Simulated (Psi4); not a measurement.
**TPSS/cc-pVDZ run of Si2H5Cl (SMILES [SiH3][SiH2]Cl)**

Aim: the energy change on altering one bond length of Si2H5Cl at TPSS/cc-pVDZ, from 2 runs. 

The results are computed with Psi4 1.11.

1 further run of the same task is left out (set aside as unsound or not needed).

### 1 The molecule

The species is Si2H5Cl (8 atoms), meant as a singlet with charge 0. As SMILES, `[SiH3][SiH2]Cl`. The shape is that of a PBE0-D4/def2-TZVP optimisation.

Bond lengths: Si1–Si2 2.338 Å, Si2–Cl3 2.065 Å, Si1–H4 1.488 Å, Si1–H5 1.486 Å, Si1–H6 1.486 Å, Si2–H7 1.485 Å, Si2–H8 1.485 Å. Some angles: Si1–Si2–Cl3 108.7°, Si1–Si2–H7 111.9°, Si1–Si2–H8 111.8°, Cl3–Si2–H7 107.7°, Cl3–Si2–H8 107.7°, Si2–Si1–H4 109.6°, Si2–Si1–H5 109.6°, Si2–Si1–H6 109.6°, H7–Si2–H8 108.8°, H4–Si1–H5 109.3°.

### 2 Energy and gradient at TPSS/cc-pVDZ

File job.py:

```python
import psi4

psi4.set_memory(2200000000)
psi4.set_num_threads(1)
psi4.core.set_output_file('clh5si2.out', False)

molecule = psi4.geometry("""
0 1
Si
Si 1 2.337877
Cl 2 2.064511 1 108.68745
H 1 1.488032 2 109.60638 3 -179.90149
H 1 1.485871 4 109.27714 2 120.06502
H 1 1.485873 5 109.49243 4 -119.66988
H 2 1.484829 3 107.737 1 -121.39253
H 2 1.484843 7 108.84859 3 116.56042
symmetry c1
no_reorient
no_com
""")

psi4.set_options({
    'basis': 'cc-pVDZ',
    'reference': 'rks',
    'puream': True,
    'e_convergence': 1e-09,
    'd_convergence': 1e-08,
    'scf_type': 'pk',
    'dft_radial_points': 99,
    'dft_spherical_points': 590,
})

result, w = psi4.gradient("TPSS", molecule=molecule, return_wfn=True)
psi4.oeprop(w, "DIPOLE", "MULLIKEN_CHARGES", "LOWDIN_CHARGES")
print('gradient / Eh bohr^-1')
print(result.np.round(6))
print(f'energy = {w.energy():.10f} Eh')
```

Command:

```
python job.py
```

clh5si2.out:

```text
[...]
  Running in c1 symmetry.
[...]
  Nuclear repulsion =  191.508280446537668
[...]
  Multiplicity = 1
[...]
  Nalpha       = 25
  Nbeta        = 25
[...]
    Number of basis functions: 79
[...]
   @RKS iter   1: -1042.23922108025204   -2.63561e-01   3.48903e-03 ADIIS/DIIS
[...]
   @RKS iter  10: -1042.30060967250188   -3.91083e-11   9.61795e-09 DIIS
[...]
    Orbital Energies [Eh]
    ---------------------
    Doubly Occupied:
       1A   -100.996388     2A    -65.732504     3A    -65.699192
       4A     -9.236928     5A     -7.014571     6A     -7.007311
       7A     -7.007291     8A     -5.154148     9A     -5.125173
      10A     -3.532058    11A     -3.527534    12A     -3.527485
      13A     -3.500074    14A     -3.499692    15A     -3.499571
      16A     -0.768919    17A     -0.530788    18A     -0.473189
      19A     -0.361070    20A     -0.355910    21A     -0.329994
      22A     -0.325769    23A     -0.317941    24A     -0.281367
      25A     -0.261155
[...]
  @RKS Final Energy: -1042.30060967250188
   => Energetics <=
    Nuclear Repulsion Energy =            191.5082804465376682
    One-Electron Energy =               -1822.4187831985752837
    Two-Electron Energy =                 660.6586541489739375
    DFT Exchange-Correlation Energy =     -72.0487610694381431
    Empirical Dispersion Energy =           0.0000000000000000
    VV10 Nonlocal Energy =                  0.0000000000000000
    Total Energy =                      -1042.3006096725018779
[...]
  -Total Gradient:
     Atom            X                  Y                   Z
    ------   -----------------  -----------------  -----------------
       1        0.000002229100    -0.000231371467     0.000447929235
       2        0.000003933339    -0.011569289593     0.003912194660
       3        0.000000456051     0.015344746926    -0.005596802199
       4       -0.000007509832    -0.003124690699     0.001499506231
       5        0.002666198082     0.001501163475     0.001378275939
       6       -0.002660362410     0.001502039792     0.001365171094
       7       -0.002882087143    -0.001709766854    -0.001497907934
       8        0.002877109670    -0.001712121295    -0.001508028910
[...]
 Multipole Moments:
 ------------------------------------------------------------------------------------
     Multipole            Electronic (a.u.)      Nuclear  (a.u.)        Total (a.u.)
 ------------------------------------------------------------------------------------
 L = 1.  Multiply by 2.5417464519 to convert [e a0] to [Debye]
 Dipole X            :          0.0020732           -0.0016957            0.0003774
 Dipole Y            :         -5.2251310            5.7064028            0.4812718
 Dipole Z            :          5.3525490           -5.6203767           -0.2678277
 Magnitude           :                                                    0.5507762
[...]
  Mulliken Charges: (a.u.)
   Center  Symbol    Alpha    Beta     Spin     Total
       1    SI     6.94420  6.94420  0.00000  0.11161
       2    SI     6.86789  6.86789  0.00000  0.26421
       3    CL     8.61141  8.61141  0.00000 -0.22283
       4     H     0.51840  0.51840  0.00000 -0.03681
       5     H     0.51336  0.51336  0.00000 -0.02672
       6     H     0.51334  0.51334  0.00000 -0.02668
       7     H     0.51569  0.51569  0.00000 -0.03139
       8     H     0.51570  0.51570  0.00000 -0.03141
   Total alpha = 25.00000, Total beta = 25.00000, Total charge =  0.00000
[...]
```

The script printed:

```text
gradient / Eh bohr^-1
[[ 2.0000e-06 -2.3100e-04  4.4800e-04]
 [ 4.0000e-06 -1.1569e-02  3.9120e-03]
 [ 0.0000e+00  1.5345e-02 -5.5970e-03]
 [-8.0000e-06 -3.1250e-03  1.5000e-03]
 [ 2.6660e-03  1.5010e-03  1.3780e-03]
 [-2.6600e-03  1.5020e-03  1.3650e-03]
 [-2.8820e-03 -1.7100e-03 -1.4980e-03]
 [ 2.8770e-03 -1.7120e-03 -1.5080e-03]]
energy = -1042.3006096725 Eh
```

It took 2.3 min on 1 thread of Intel Xeon Platinum 8259CL at 2.50GHz (Skylake/Cascade Lake), shared host; peak memory 1.5 GiB.

### 3 The distorted shape: a single-point energy at TPSS/cc-pVDZ

File input.dat:

```
memory 2.2 GB

molecule {
  0 1
  Si    -0.614201     0.984421    -0.565162
  Si     0.665699    -0.836179     0.151038
  Cl     2.523899    -0.150279     0.733138
  H     -1.960701     0.512721    -0.987862
  H      0.057999     1.643321    -1.714862
  H     -0.762201     1.958321     0.547238
  H     -0.041800    -1.622800     1.491400
  H      0.869499    -1.828279    -0.934762
  symmetry c1
  no_reorient
  no_com
}

set {
  basis cc-pVDZ
  reference rks
  puream true
  e_convergence 1e-09
  d_convergence 1e-08
  scf_type pk
  dft_radial_points 99
  dft_spherical_points 590
}

energy_value, wavefunction = energy('tpss', return_wfn=True)
oeprop(wavefunction, 'DIPOLE', 'LOWDIN_CHARGES', 'QUADRUPOLE', title='TPSS')
```

Command:

```
psi4 -n 1 input.dat output.dat
```

output.dat:

```text
[...]
  Running in c1 symmetry.
[...]
  Nuclear repulsion =  190.542387111426194
[...]
  Multiplicity = 1
[...]
  Nalpha       = 25
  Nbeta        = 25
[...]
    Number of basis functions: 79
[...]
   @RKS iter   1: -1042.23013146774906   -2.98698e-01   3.45290e-03 ADIIS/DIIS
[...]
   @RKS iter  11: -1042.28984942606940   -2.95586e-12   3.07899e-09 DIIS
[...]
    Orbital Energies [Eh]
    ---------------------
    Doubly Occupied:
       1A   -100.999535     2A    -65.745897     3A    -65.701942
       4A     -9.240020     5A     -7.017695     6A     -7.010440
       7A     -7.010335     8A     -5.163793     9A     -5.127810
      10A     -3.541733    11A     -3.537859    12A     -3.537121
      13A     -3.502811    14A     -3.502287    15A     -3.502171
      16A     -0.771536    17A     -0.529828    18A     -0.468660
      19A     -0.362624    20A     -0.346849    21A     -0.331523
      22A     -0.324946    23A     -0.319450    24A     -0.279874
      25A     -0.262048
[...]
  @RKS Final Energy: -1042.28984942606940
   => Energetics <=
    Nuclear Repulsion Energy =            190.5423871114261942
    One-Electron Energy =               -1820.3536175131482651
    Two-Electron Energy =                 659.5200570090025849
    DFT Exchange-Correlation Energy =     -71.9986760333499376
    Empirical Dispersion Energy =           0.0000000000000000
    VV10 Nonlocal Energy =                  0.0000000000000000
    Total Energy =                      -1042.2898494260693951
[...]
 Multipole Moments:
 ------------------------------------------------------------------------------------
     Multipole            Electronic (a.u.)      Nuclear  (a.u.)        Total (a.u.)
 ------------------------------------------------------------------------------------
 L = 1.  Multiply by 2.5417464519 to convert [e a0] to [Debye]
 Dipole X            :        -79.4343617           78.9717512           -0.4626105
 Dipole Y            :         -0.3528721            0.3475754           -0.0052967
 Dipole Z            :         -9.8483974            9.5747925           -0.2736048
 Magnitude           :                                                    0.5374906
 L = 2.  Multiply by 1.3450342976 to convert [e a0^2] to [Debye ang]
 Quadrupole XX       :       -480.0753614          446.2514583          -33.8239031
 Quadrupole XY       :         95.2815335          -95.0983323            0.1832012
[...]
```

Run time: 78 s. Hardware: 1 thread of Intel Xeon Platinum 8259CL at 2.50GHz (Skylake/Cascade Lake), shared host; peak memory 1.5 GiB.

### 4 What came out

At TPSS/cc-pVDZ:

```
                                                          quantity           value
                                         first shape: total energy  -1042.30061 Eh
                                        first shape: dipole moment          1.40 D
                                          first shape: HOMO energy        -7.11 eV
                                          first shape: LUMO energy        -1.00 eV
                                        first shape: HOMO–LUMO gap         6.11 eV
                             first shape: largest force on an atom      0.840 eV/Å
                                     distorted shape: total energy  -1042.28985 Eh
                                    distorted shape: dipole moment          1.37 D
                                      distorted shape: HOMO energy        -7.13 eV
                                      distorted shape: LUMO energy        -1.03 eV
                                    distorted shape: HOMO–LUMO gap         6.10 eV
energy change with the Si2–H7 bond stretched from 1.485 to 1.708 Å        0.293 eV
```

**Reading.** With the Si2–H7 bond stretched from 1.485 to 1.708 Å the energy rises by 0.29 eV (6.8 kcal/mol). The first shape isn't relaxed at this level, so the change isn't measured from a minimum. The largest force (first shape) is 0.84 eV/Å: the shape isn't a stationary point for this species at this level.
